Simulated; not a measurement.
## C3H5S, SMILES S[C]1CC1: vertical spin-state energies

Run with the Python package of the program (0.2.0).

`c3h5s_spin.py`
```python
"""Vertical spin-state energies of C3H5S."""

import dft as az

GEOMETRY = """
S     1.81900   -0.42250   -1.03330
C     0.00880   -0.12800   -1.05120
C    -0.67670   -0.63770    0.20920
C    -0.43310    0.84840    0.03030
H     2.03820   -0.29170    0.35180
H    -0.03170   -1.11990    0.97370
H    -1.73520   -0.93590    0.05850
H    -1.34880    1.42130   -0.22540
H     0.35940    1.26610    0.68640
"""


def main() -> None:
    molecule = az.Crystal.molecule()
    for line in GEOMETRY.strip().splitlines():
        symbol, *xyz = line.split()
        molecule = molecule.atom(symbol, [float(v) for v in xyz])

    setup = (
        molecule.calculation()
        .basis(gaussian="def2-TZVP")  # the orbital basis, by name
        .functional("PBE0")
    )
    found = {}
    for unpaired in [1, 3]:
        summary = setup.spin("collinear", total=unpaired).run().report
        s = unpaired / 2
        found[unpaired] = summary["free_energy_ev"]
        print(f"2S+1 = {unpaired + 1}: E = {found[unpaired]:.5f} eV, <S^2> = {abs(summary['mean_field']['state']['spin_squared']):.3f} (pure state {s * (s + 1):.2f})")
    lowest = min(found, key=found.get)
    for unpaired, e in found.items():
        print(f"multiplicity {unpaired + 1}: {96.485332 * (e - found[lowest]):.1f} kJ/mol above the lowest")


if __name__ == "__main__":
    main()
```

```console
$ python c3h5s_spin.py
2S+1 = 2: E = -14018.01745 eV, <S^2> = 0.755 (pure state 0.75)
2S+1 = 4: E = -14013.68899 eV, <S^2> = 3.760 (pure state 3.75)
multiplicity 2: 0.0 kJ/mol above the lowest
multiplicity 4: 417.6 kJ/mol above the lowest
```

In order: multiplicity 2 (+0.00 eV) and multiplicity 4 (+4.33 eV), all at the one geometry.

What to keep in mind:
- Total energies depend on the basis set; only differences at equal settings carry meaning.
- The geometry is a force-field or estimated start, not a minimum of this method, and the basis set is short of its limit. All parts are taken at fixed geometry, without zero-point energy.
- Run time: 18 s on 1 thread of Arm Neoverse V2, with other jobs on the host, peak memory 0.43 GiB.
